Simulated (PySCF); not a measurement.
Atomic charges against the basis set

Species: C₃H₅F.
Z-matrix (Å and degrees, PBE0-D3(BJ)/def2-SVP geometry), rows numbered from 1:
```
F 
C   1  1.3575
C   2  1.4861  1  117.84
C   2  1.4865  1  117.88  3   -70.23
H   2  1.0954  1  111.76  3   144.85
H   3  1.0932  2  118.96  4  -109.01
H   3  1.0930  2  116.19  4   107.08
H   4  1.0930  2  116.14  3  -107.16
H   4  1.0932  2  118.83  3   109.06
```

PBE0 throughout (PySCF), one geometry, spherical d and f functions. Geometry: PBE0-D3(BJ)/def2-SVP; no solvent, vibrations or thermal averaging. Atoms taken as equivalent share a column and are averaged.

Mulliken charges (e):

| basis | functions | F1 | C2 | C3/C4 | H5 | H6/H9 | H7/H8 |
| --- | --- | --- | --- | --- | --- | --- | --- |
| STO-3G | 25 | -0.100 | +0.018 | -0.189 | +0.086 | +0.092 | +0.095 |
| 6-31G | 46 | -0.330 | +0.143 | -0.380 | +0.173 | +0.184 | +0.203 |
| 6-31G* | 66 | -0.332 | +0.213 | -0.415 | +0.165 | +0.188 | +0.203 |
| def2-SVP | 81 | -0.247 | +0.167 | -0.136 | +0.050 | +0.070 | +0.081 |
| 6-311+G(2d,p) | 138 | -0.294 | +0.142 | -0.224 | +0.113 | +0.114 | +0.130 |
| def2-TZVP | 154 | -0.215 | +0.098 | -0.247 | +0.101 | +0.122 | +0.134 |

IAO charges (e):

| basis | functions | F1 | C2 | C3/C4 | H5 | H6/H9 | H7/H8 |
| --- | --- | --- | --- | --- | --- | --- | --- |
| STO-3G | 25 | -0.124 | +0.015 | -0.295 | +0.127 | +0.142 | +0.144 |
| 6-31G | 46 | -0.290 | +0.130 | -0.320 | +0.151 | +0.158 | +0.167 |
| 6-31G* | 66 | -0.298 | +0.165 | -0.312 | +0.138 | +0.150 | +0.159 |
| def2-SVP | 81 | -0.300 | +0.167 | -0.305 | +0.137 | +0.148 | +0.155 |
| 6-311+G(2d,p) | 138 | -0.315 | +0.162 | -0.321 | +0.148 | +0.158 | +0.165 |
| def2-TZVP | 154 | -0.314 | +0.167 | -0.322 | +0.147 | +0.157 | +0.165 |

Q: Which scheme is steadiest as the basis changes?

A: Largest range over the bases for any column: IAO 0.19 e, Mulliken 0.28 e. IAO charges move least and Mulliken charges most, counted in e. Without the minimal STO-3G basis the ranges are IAO 0.04, Mulliken 0.28 e.

Q: How much do the charges still move between the two largest bases, 6-311+G(2d,p) and def2-TZVP?

A: At most, over all atoms: Mulliken 0.079 e, IAO 0.004 e.

Q: What do the same runs give for the total energy, the frontier levels and the dipole moment?

A: 
```json
{"basis": "STO-3G", "energy (Eh)": "-214.0490", "HOMO (eV)": "-4.94", "LUMO (eV)": "7.91", "μ (D)": "0.81"}
{"basis": "6-31G", "energy (Eh)": "-216.8315", "HOMO (eV)": "-8.01", "LUMO (eV)": "2.62", "μ (D)": "1.85"}
{"basis": "6-31G*", "energy (Eh)": "-216.8834", "HOMO (eV)": "-7.83", "LUMO (eV)": "2.64", "μ (D)": "1.49"}
{"basis": "def2-SVP", "energy (Eh)": "-216.7304", "HOMO (eV)": "-8.09", "LUMO (eV)": "1.92", "μ (D)": "1.58"}
{"basis": "6-311+G(2d,p)", "energy (Eh)": "-216.9571", "HOMO (eV)": "-8.22", "LUMO (eV)": "0.62", "μ (D)": "1.76"}
{"basis": "def2-TZVP", "energy (Eh)": "-216.9778", "HOMO (eV)": "-8.17", "LUMO (eV)": "1.54", "μ (D)": "1.66"}
```

The dipole is fixed by the density alone, so its range of 1.04 D shows that the density itself changes with the basis, not only its division among atoms.

Wall-clock times with 9 atoms in the input: PBE0/STO-3G NMR shielding, 1 s; PBE0/6-31G NMR shielding, 1.9 s; PBE0/6-31G* NMR shielding, 2.5 s; PBE0/def2-SVP NMR shielding, 2.9 s; PBE0/6-311+G(2d,p) NMR shielding, 5.6 s; PBE0/def2-TZVP NMR shielding, 6.6 s. They ran on one thread of Arm Neoverse V2. Each time covers all that its run computed. The hosts were shared with other jobs, which can slow a run.
